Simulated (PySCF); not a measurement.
One of the candidates below gave these computed data.

All candidates are C4H4O2.

| technique | computed result |
| --- | --- |
| Dipole | 1.85 D [PBE0/pcSseg-1] |
| Rotational structure | rotational constants A, B, C: 9.683, 2.448, 1.978 GHz [GFN2-xTB] |
| 1H NMR | chemical shifts (computed TMS as zero) by class: 3.92 (3 H), 2.20 (1 H) ppm [GIAO PBE0/pcSseg-1] |
| 13C NMR | chemical shifts (computed TMS as zero) by class: 159.9 (1 C), 82.0 (1 C), 79.6 (1 C), 54.0 (1 C) ppm [GIAO PBE0/pcSseg-1] |
| Couplings | largest of the computed one-bond spin–spin couplings (means over like bonds): 13C–1H +270.5, 13C–13C +203.5, 13C–1H +151.8 (×3), 13C–13C +136.4, 17O–13C +29.4, 17O–13C +27.7, 17O–13C +21.1 Hz [B3LYP/pcJ-1, spin–dipole term left out] |
| NMR, other nuclei | isotropic shieldings of nuclei other than C and H, by class: -127 (1 O), 133 (1 O) ppm [GIAO PBE0/pcSseg-1] |

The electronic properties come from PySCF, for the isolated species, density fitting. Levels stand in brackets. Isolated species at its GFN2-xTB geometry (one conformer only). Each NMR value is the plain mean over a class of atoms that symmetry, rotation or inversion makes alike.

Question: Which candidate is it?
A. `O=C1C=CCO1`
B. `C1=COC=CO1`
C. `C#CC(=O)OC`

Answer: C. It is `C#CC(=O)OC`. Numbering: `[CH:1]#[C:2][C:3](=[O:4])[O:5][CH3:6]`. Its formula, C4H4O2, gives 3 degrees of unsaturation: 0 rings and 3 π bonds in the structure found. 4 carbons fall into 4 classes; from least to most shielded: ester carbonyl carbon [C3] (159.9 ppm), terminal alkyne carbon [C1] (82.0 ppm), alkyne carbon [C2] (79.6 ppm), methoxy carbon [C6] (54.0 ppm). Hydrogen classes from least to most shielded: 3 H on a methoxy carbon, C6 (3.92 ppm), 1 H on a terminal alkyne carbon, C1 (2.20 ppm). The other shieldings belong to: -127 ppm, ester carbonyl oxygen [O4]; 133 ppm, ester single-bonded oxygen [O5]. The couplings run between: +270.5 Hz, terminal alkyne carbon [C1] and its hydrogen; +203.5 Hz, terminal alkyne carbon [C1] and alkyne carbon [C2]; +151.8 Hz, methoxy carbon [C6] and its hydrogen (with 2 like pairs); +136.4 Hz, alkyne carbon [C2] and ester carbonyl carbon [C3]; +29.4 Hz, ester single-bonded oxygen [O5] and ester carbonyl carbon [C3]; +27.7 Hz, ester carbonyl oxygen [O4] and ester carbonyl carbon [C3]; +21.1 Hz, ester single-bonded oxygen [O5] and methoxy carbon [C6]. The optimised geometry has point group Cs and is an asymmetric top.

The others, at the same levels:
- `O=C1C=CCO1` fails: its computed 13C shifts are 176.1 (1 C), 159.4 (1 C), 132.0 (1 C), 74.5 (1 C) ppm, 1H shifts are 7.54 (1 H), 6.31 (1 H), 5.02 (2 H) ppm and rotational constant A is 8.343 GHz (against 9.683 GHz).
- `C1=COC=CO1` fails: it has 1 carbon class against 4; its computed 13C shifts are 134.5 (4 C) ppm, 1H shifts are 5.41 (4 H) ppm and rotational constant A is 6.312 GHz (against 9.683 GHz).

Each candidate is one conformer, not necessarily the lowest. The conformers computed, where there is a choice (atom-mapped SMILES and torsion angles):
- `[CH:1]#[C:2][C:3](=[O:4])[O:5][CH3:6]`: C2–C3–O5–C6 180°

Cost: 6 timed runs behind this (inputs of 10 atoms) took 7.7 to 20 s of wall time each (median 11 s), on one thread (processor not recorded). For example: PBE0/pcSseg-1 NMR shielding (3 runs), 7.7 to 8.2 s each; B3LYP/pcJ-1 indirect spin-spin coupling, 18 s. Each time covers all that its run computed.
